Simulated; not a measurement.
Results of BLYP (PAW) for HgS (P3₂21, No. 154).

Run with plane-wave cutoff 520 eV, 12×12×4 k mesh (along the axes of the cell as run), Fermi–Dirac smearing 0.01 eV, scalar-relativistic PAW data made under PBE.

On both sides of the equilibrium volume: at 35.132 Å³/atom the pressure is 0.05 GPa and the direct gap at Γ 1.919 eV; at 36.566 Å³/atom they are -0.03 GPa and 1.956 eV. The fitted bulk modulus is 1.94 GPa.

### Question
Work out the volume deformation potential of this gap and its pressure coefficient, in two ways.

### Answer
a_V = dE_g/d ln V = (1.956 − 1.919)/ln(36.566/35.132) = 0.92 eV. Since dP = −B d ln V, dE_g/dP = −a_V/B = -474 meV/GPa. Straight from the pressures: (1.919 − 1.956)/(0.05 − (-0.03)) = -462 meV/GPa. At this level and over this range the gap at Γ narrows under pressure.

Spin–orbit coupling is not included.

Note: this is cinnabar, whose chains BLYP without a dispersion correction barely binds to each other. The cell is therefore far larger and softer than the real crystal's, and the coefficients hold for this swollen cell only; the bulk modulus comes from volumes at which shape and atoms were relaxed.

The program is an electronic-structure code.
